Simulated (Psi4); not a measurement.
# HF/STO-3G run of CH4O (methanol), part 2 of 2

Psi4 1.11. The steps go on from the part before.

## (3) The distorted shape: energy and gradient at HF/STO-3G

job.in

```
memory 1600 MB

molecule mol {
  0 1
  C     -0.291520    -0.408990    -0.305399
  O     -0.368120     0.114910     1.000401
  H     -1.067820    -1.169990    -0.390599
  H      0.675680    -0.885190    -0.508899
  H     -0.475820     0.352810    -1.073099
  H      0.512100     0.988500     1.129100
  symmetry c1
  no_reorient
  no_com
}

set {
  puream        true
  e_convergence 1e-09
  d_convergence 1e-08
  scf_type      pk
}

energy_value, wavefunction = gradient('scf/STO-3G', return_wfn=True)
oeprop(wavefunction, 'MAYER_INDICES', 'LOWDIN_CHARGES', 'QUADRUPOLE')
```

Run with:

```sh
psi4 -n 1 job.in job.out
```

job.out:

```text
Psi4 1.11 release

gradient() will perform analytic gradient computation.

   => Loading Basis Set <=

    Name: STO-3G
    Role: ORBITAL
    Keyword: BASIS

         ---------------------------------------------------------
                                   SCF
                              RHF Reference
                        1 Threads,   1525 MiB Core
         ---------------------------------------------------------

  ==> Geometry <==

    Molecular point group: c1
    Full point group: C1

    Geometry (in Angstrom), charge = 0, multiplicity = 1:

       Center              X                  Y                   Z               Mass
    ------------   -----------------  -----------------  -----------------  -----------------
         C           -0.291520000000    -0.408990000000    -0.305399000000    12.000000000000
         O           -0.368120000000     0.114910000000     1.000401000000    15.994914619570
         H           -1.067820000000    -1.169990000000    -0.390599000000     1.007825032230
         H            0.675680000000    -0.885190000000    -0.508899000000     1.007825032230
         H           -0.475820000000     0.352810000000    -1.073099000000     1.007825032230
         H            0.512100000000     0.988500000000     1.129100000000     1.007825032230

  Running in c1 symmetry.

  Rotational constants: A =      1.93885  B =      0.71188  C =      0.57784 [cm^-1]
  Rotational constants: A =  58125.18930  B =  21341.65396  C =  17323.34556 [MHz]
  Nuclear repulsion =   39.232308465703966

  Charge       = 0
  Multiplicity = 1
  Electrons    = 18
  Nalpha       = 9
  Nbeta        = 9

  ==> Algorithm <==

  SCF Algorithm Type is PK.
  DIIS enabled.
  MOM disabled.
  Fractional occupation disabled.
  Guess Type is SAD.
  Energy threshold   = 1.00e-09
  Density threshold  = 1.00e-08
  Integral threshold = 1.00e-12

  ==> Primary Basis <==

  Basis Set: STO-3G
    Blend: STO-3G
    Number of shells: 10
    Number of basis functions: 14
    Number of Cartesian functions: 14
    Spherical Harmonics?: true
    Max angular momentum: 1

  ==> Integral Setup <==

  Using in-core PK algorithm.
   Calculation information:
      Number of atoms:                   6
      Number of AO shells:              10
      Number of primitives:             30
      Number of atomic orbitals:        14
      Number of basis functions:        14

      Integral cutoff                 1.00e-12
      Number of threads:                 1

  Performing in-core PK
  Using 11130 doubles for integral storage.
  We computed 1539 shell quartets total.
  Whereas there are 1540 unique shell quartets.

  ==> DiskJK: Disk-Based J/K Matrices <==

    J tasked:                  Yes
    K tasked:                  Yes
    wK tasked:                  No
    Memory [MiB]:             1144
    Schwarz Cutoff:          1E-12

  Minimum eigenvalue in the overlap matrix is 2.3196967439E-01.
  Reciprocal condition number of the overlap matrix is 1.0428856652E-01.
    Using symmetric orthogonalization.

  ==> Pre-Iterations <==

  SCF Guess: Superposition of Atomic Densities via on-the-fly atomic UHF (no occupation information).

   -------------------------
    Irrep   Nso     Nmo
   -------------------------
     A         14      14
   -------------------------
    Total      14      14
   -------------------------

  ==> Iterations <==

                        Total Energy        Delta E     RMS |[F,P]|

   @RHF iter SAD:  -111.59293642863391   -1.11593e+02   0.00000e+00
   @RHF iter   1:  -113.43048848997090   -1.83755e+00   2.04365e-02 DIIS/ADIIS
   @RHF iter   2:  -113.49379661124850   -6.33081e-02   6.30857e-03 DIIS/ADIIS
   @RHF iter   3:  -113.49867062900246   -4.87402e-03   9.88491e-04 DIIS/ADIIS
   @RHF iter   4:  -113.49888875755917   -2.18129e-04   9.01068e-05 DIIS
   @RHF iter   5:  -113.49889094113192   -2.18357e-06   2.96204e-05 DIIS
   @RHF iter   6:  -113.49889126551616   -3.24384e-07   7.96400e-06 DIIS
   @RHF iter   7:  -113.49889129042822   -2.49121e-08   1.27690e-06 DIIS
   @RHF iter   8:  -113.49889129084551   -4.17288e-10   2.46382e-07 DIIS
   @RHF iter   9:  -113.49889129086549   -1.99805e-11   3.12457e-08 DIIS
   @RHF iter  10:  -113.49889129086571   -2.27374e-13   3.46662e-09 DIIS
  Energy and wave function converged.

  ==> Post-Iterations <==

    Orbital Energies [Eh]
    ---------------------

    Doubly Occupied:

       1A    -20.275171     2A    -11.089936     3A     -1.250461
       4A     -0.863404     5A     -0.585343     6A     -0.574731
       7A     -0.506785     8A     -0.388314     9A     -0.353991

    Virtual:

      10A      0.397308    11A      0.646995    12A      0.696889
      13A      0.705127    14A      0.737719

    Final Occupation by Irrep:
              A
    DOCC [     9 ]
    NA   [     9 ]
    NB   [     9 ]

  @RHF Final Energy:  -113.49889129086571

   => Energetics <=

    Nuclear Repulsion Energy =             39.2323084657039658
    One-Electron Energy =                -233.6861281195130857
    Two-Electron Energy =                  80.9549283629434058
    Total Energy =                       -113.4988912908657142

Computation Completed

Properties will be evaluated at   0.000000,   0.000000,   0.000000 [a0]

Properties computed using the SCF density matrix

 Multipole Moments:

 ------------------------------------------------------------------------------------
     Multipole            Electronic (a.u.)      Nuclear  (a.u.)        Total (a.u.)
 ------------------------------------------------------------------------------------

 L = 1.  Multiply by 2.5417464519 to convert [e a0] to [Debye]
 Dipole X            :          9.8705508           -9.5430035            0.3275473
 Dipole Y            :          4.3711766           -4.2491059            0.1220707
 Dipole Z            :        -10.4645277           10.0671701           -0.3973575
 Magnitude           :                                                    0.5292272

 ------------------------------------------------------------------------------------

	total time  =          1 seconds =       0.02 minutes

         ------------------------------------------------------------
                                   SCF GRAD
         ------------------------------------------------------------

  ==> Geometry <==

    Molecular point group: c1
    Full point group: C1

    Geometry (in Angstrom), charge = 0, multiplicity = 1:

       Center              X                  Y                   Z               Mass
    ------------   -----------------  -----------------  -----------------  -----------------
         C           -0.291520000000    -0.408990000000    -0.305399000000    12.000000000000
         O           -0.368120000000     0.114910000000     1.000401000000    15.994914619570
         H           -1.067820000000    -1.169990000000    -0.390599000000     1.007825032230
         H            0.675680000000    -0.885190000000    -0.508899000000     1.007825032230
         H           -0.475820000000     0.352810000000    -1.073099000000     1.007825032230
         H            0.512100000000     0.988500000000     1.129100000000     1.007825032230

  Nuclear repulsion =   39.232308465703966

  ==> Basis Set <==

  Basis Set: STO-3G
    Blend: STO-3G
    Number of shells: 10
    Number of basis functions: 14
    Number of Cartesian functions: 14
    Spherical Harmonics?: true
    Max angular momentum: 1

  ==> DirectJKGrad: Integral-Direct SCF Gradients <==

    Gradient:                    1
    J tasked:                  Yes
    K tasked:                  Yes
    wK tasked:                  No
    Integrals threads:           1
    Schwarz Cutoff:          1E-12

  -Total Gradient:
     Atom            X                  Y                   Z
    ------   -----------------  -----------------  -----------------
       1       -0.014386712184    -0.001438787759     0.026069908651
       2       -0.097455914120    -0.116028943792    -0.056705455919
       3        0.001974945790     0.001501332900    -0.000690113237
       4        0.001801756256    -0.000171850573     0.002577346908
       5       -0.000914987722     0.002735573505     0.001247382322
       6        0.108980911980     0.113402675718     0.027500931273

	total time  =          0 seconds =       0.00 minutes

Properties will be evaluated at   0.000000,   0.000000,   0.000000 [a0]
OEProp: No title given, name of density matrix used for the following properties is 'SCF density'

 Multipole Moments:

 ------------------------------------------------------------------------------------
     Multipole            Electronic (a.u.)      Nuclear  (a.u.)        Total (a.u.)
 ------------------------------------------------------------------------------------

 L = 1.  Multiply by 2.5417464519 to convert [e a0] to [Debye]
 Dipole X            :          9.8705508           -9.5430035            0.3275473
 Dipole Y            :          4.3711766           -4.2491059            0.1220707
 Dipole Z            :        -10.4645277           10.0671701           -0.3973575
 Magnitude           :                                                    0.5292272

 L = 2.  Multiply by 1.3450342976 to convert [e a0^2] to [Debye ang]
 Quadrupole XX       :        -22.1552455           13.1395053           -9.0157402
 Quadrupole XY       :         -4.2225359            4.8799943            0.6574584
 Quadrupole XZ       :          5.4493200           -4.4635125            0.9858075
 Quadrupole YY       :        -23.9728814           15.5816860           -8.3911955
 Quadrupole YZ       :        -11.3070519           11.8347373            0.5276854
 Quadrupole ZZ       :        -50.8105099           40.7243613          -10.0861486
 Traceless XX        :         10.1576334          -10.0090122            0.1486212
 Traceless YY        :          8.3399975           -7.5668315            0.7731660
 Traceless ZZ        :        -18.4976310           17.5758437           -0.9217872

 ------------------------------------------------------------------------------------
  Lowdin Charges: (a.u.)
   Center  Symbol    Alpha    Beta     Spin     Total
       1     C     3.00007  3.00007  0.00000 -0.00015
       2     O     4.07770  4.07770  0.00000 -0.15540
       3     H     0.48127  0.48127  0.00000  0.03746
       4     H     0.48937  0.48937  0.00000  0.02125
       5     H     0.48938  0.48938  0.00000  0.02123
       6     H     0.46220  0.46220  0.00000  0.07561

  Total alpha =  9.00000, Total beta =  9.00000, Total charge =  0.00000

  Mayer Bond Indices:

  Irrep: 1 Size: 6 x 6

                 1                   2                   3                   4                   5

    1     0.00000000000000     1.00728031514456     0.97241894519785     0.96977192962658     0.96974053475536
    2     1.00728031514456     0.00000000000000     0.00354993444977     0.02064816235232     0.02069830505340
    3     0.97241894519785     0.00354993444977     0.00000000000000     0.00168803765704     0.00169473179596
    4     0.96977192962658     0.02064816235232     0.00168803765704     0.00000000000000     0.00366944098061
    5     0.96974053475536     0.02069830505340     0.00169473179596     0.00366944098061     0.00000000000000
    6     0.01163813419579     0.96109484277089     0.01535143720948     0.00115639089289     0.00113265261833

                 6

    1     0.01163813419579
    2     0.96109484277089
    3     0.01535143720948
    4     0.00115639089289
    5     0.00113265261833
    6     0.00000000000000

  Atomic Valences:

 #  #
 Irrep: 1
      1:    3.930849858920137
      2:    2.013271559770938
      3:    0.994703086310101
      4:    0.996933961509449
      5:    0.996935665203652
      6:    0.990373457687387

    Psi4 run time: 0:00:01.25
```

Run time: 2.3 s. Hardware: 1 thread of Intel Xeon 6975P-C (Granite Rapids), shared host; peak memory 0.18 GiB.

## (4) Summary of results

What follows sums up all 2 parts.

At HF/STO-3G:

| quantity | value |
| --- | --- |
| first shape: total energy | -113.54680 Eh |
| first shape: dipole moment | 1.48 D |
| first shape: HOMO energy | -9.68 eV |
| first shape: LUMO energy | 16.04 eV |
| first shape: HOMO–LUMO gap | 25.72 eV |
| distorted shape: total energy | -113.49889 Eh |
| distorted shape: dipole moment | 1.35 D |
| distorted shape: HOMO energy | -9.63 eV |
| distorted shape: LUMO energy | 10.81 eV |
| distorted shape: HOMO–LUMO gap | 20.44 eV |
| distorted shape: largest force on an atom | 8.320 eV/Å |
| energy change with the O2–H6 bond stretched from 0.959 to 1.247 Å | 1.304 eV |

What this shows: With the O2–H6 bond stretched from 0.959 to 1.247 Å the energy rises by 1.30 eV (30 kcal/mol). The first shape isn't relaxed at this level, so the change isn't measured from a minimum. The minimal basis adds a large error of its own.
